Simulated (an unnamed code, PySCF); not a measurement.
Donors bound to Ga(F)3. Isolated molecules, 0 K electronic values unless said otherwise. One relaxed conformer stands for each flexible species; it need not be the lowest. Strings in code marks are SMILES. Quantity: electronic binding energy of the ligand (relaxed singlet parts, no counterpoise or zero-point term). Level 1: PBE-D3(BJ)/def2-TZVP // PBE-D3(BJ)/def2-SVP (PySCF). Level 2: frozen-core CCSD(T)/cc-pVTZ // PBE-D3(BJ)/def2-SVP (unnamed code).

| case | level 1 (kcal/mol) | level 2 (kcal/mol) |
|---|---|---|
| H2O: [Ga(F)3(H2O)] | 25.8 | withheld |
| CH3CN: [Ga(F)3(CH3CN)] | 26.0 | 29.8 |
| CH3OH: [Ga(F)3(CH3OH)] | 27.8 | 32.5 |
| O(CH3)2: [Ga(F)3(O(CH3)2)] | 28.6 | 34.8 |
| NH3: [Ga(F)3(NH3)] | 37.8 | 41.7 |

Q: Fit level 2 = a + b·x to the 4 complete rows by least squares, with x = level 1 in kcal/mol. Give a, b and the rms residual, and predict the withheld value.

A: Means of the 4 rows: x̄ = 30.05, ȳ = 34.7 kcal/mol. Σ(x − x̄)² = 83.63 and Σ(x − x̄)(y − ȳ) = 78.9, so b = 0.943 and a = ȳ − b·x̄ = 6.36 kcal/mol. The rms residual is 0.93 kcal/mol. At x = 25.8 the line gives 30.7 kcal/mol, outside the range of the fitted rows. The run for H2O: [Ga(F)3(H2O)] gave 29.2 kcal/mol, so the line is off by 1.5 kcal/mol, within twice the rms residual.

Codes: unnamed code, PySCF.
